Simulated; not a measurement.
A run for the program: R-wB97X-V/def2-TZVPPD on C2H3N (SMILES CC#N) with ghost functions, monomers drawn apart or pushed together. Files ending in .json are basis or fitting sets from the Basis Set Exchange.

Input:
```yaml
crystal:
  periodic: [false, false, false]
  atoms:
    - {symbol: C, position_ang: [-0.15884103, 1.20642825, 2.86826539]}
    - {symbol: C, position_ang: [0.65304691, 0.01939415, 2.65603208]}
    - {symbol: N, position_ang: [1.29269200, -0.91907343, 2.47931623]}
    - {symbol: H, position_ang: [0.46156409, 2.02660800, 3.23013569]}
    - {symbol: H, position_ang: [-0.62790058, 1.50452985, 1.93053748]}
    - {symbol: H, position_ang: [-0.93683729, 1.00330032, 3.60449309]}
basis:
  gaussian:
    orbitals: def2-TZVPPD.json
    ghost_atoms:
      - {symbol: N, position_ang: [-0.14951255, 0.12532483, -0.21558440]}
      - {symbol: N, position_ang: [0.21958874, -0.61510117, -0.92604463]}
hamiltonian:
  xc: {name: wB97X-V}
scf: {lower_state_search: off}
```

### Question
Predict the final total energy.

### Answer
-132.7632 hartree.

### Question
How many basis functions does it have, and what does it roughly cost on one machine?

### Answer
236 functions; roughly 8 core-seconds.
